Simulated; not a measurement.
B3LYP has the VWN-RPA correlation part, as in Gaussian. 

Cartesian coordinates (Å):
```xyz
19

Zn     0.0004    -0.0006     0.0002
O      2.1011    -0.0007    -0.0044
H      2.6833     0.7848    -0.0021
H      2.6875    -0.7831    -0.0058
O      0.0037     2.1006    -0.0011
H      0.0056     2.6849     0.7828
H      0.0025     2.6847    -0.7851
O      0.0013     0.0017     2.1010
H      0.7839     0.0036     2.6870
H     -0.7841    -0.0018     2.6834
O     -2.1006     0.0018     0.0046
H     -2.6850     0.7857     0.0019
H     -2.6847    -0.7822     0.0063
O     -0.0034    -2.1011     0.0009
H     -0.0052    -2.6856     0.7847
H     -0.0015    -2.6851    -0.7832
O     -0.0019    -0.0020    -2.1008
H      0.7825    -0.0040    -2.6844
H     -0.7854    -0.0015    -2.6856
```
Charge +2, spin multiplicity 1.

**Question.** What is the computed vertical ionisation energy (Delta-SCF), charge on the central atom (Mulliken), vertical electron affinity (Delta-SCF), HOMO and HOMO–LUMO gap (B3LYP-D3(BJ)/def2-TZVP // PBE-D3(BJ)/def2-SVP run with an electronic-structure code)?

**Answer.** 
| Item | Value |
|---|---|
| vertical ionisation energy (Delta-SCF) | 19.80 eV |
| charge on the central atom (Mulliken) | 0.90 e |
| vertical electron affinity (Delta-SCF) | 7.14 eV |
| HOMO | -17.80 eV |
| HOMO–LUMO gap | 9.09 eV |
